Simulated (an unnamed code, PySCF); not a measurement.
Pair of molecules: C2H2 (SMILES C#C) (first 4 atoms) with C2H2 (SMILES C#C); geometry from B3LYP-D3(BJ)/def2-TZVP, rigid monomers moved along the line of their centres of mass till H4···C6 is 4.83 Å.
(charge 0, multiplicity 1):
```xyz
8

C      0.0274    -0.0638    -1.1616
C     -0.0176     0.0086     0.0329
H      0.0669    -0.1278    -2.2216
H     -0.0559     0.0714     1.0955
C     -0.3629     0.5369     5.9697
C      0.3411    -0.4277     5.8854
H     -0.9875     1.3936     6.0483
H      0.9657    -1.2847     5.8104
```

Interaction energies are E(AB) − E(A) − E(B) at the monomers' geometry in the complex; basis-set methods are counterpoise corrected.

Frozen-core correlation. CBS(a, b) extrapolates the correlation energy as X⁻³ and adds the Hartree–Fock energy of set b.

Codes used: the unnamed code with Gaussian orbitals; PySCF for the dispersion terms. Each number belongs to the level named beside it.

PBE/def2-TZVPPD gives -0.8 kJ/mol for the interaction energy.

Question: Where do these levels fall relative to PBE: PBE-D3(BJ)/def2-TZVPPD, r2SCAN/def2-TZVPPD, B3LYP/def2-TZVPPD, wB97M-V/def2-TZVPPD, MP2/CBS(aug-cc-pVDZ, aug-cc-pVTZ), MP2/CBS(aug-cc-pVDZ, aug-cc-pVTZ) + ΔCCSD(T)/aug-cc-pVDZ.

Answer: PBE-D3(BJ)/def2-TZVPPD -0.3; r2SCAN/def2-TZVPPD 0.0; B3LYP/def2-TZVPPD 0.2; wB97M-V/def2-TZVPPD -0.2; MP2/CBS(aug-cc-pVDZ, aug-cc-pVTZ) -0.2; MP2/CBS(aug-cc-pVDZ, aug-cc-pVTZ) + ΔCCSD(T)/aug-cc-pVDZ -0.2 kJ/mol. 2 of 6 lie above PBE; the widest gap is to PBE-D3(BJ)/def2-TZVPPD.
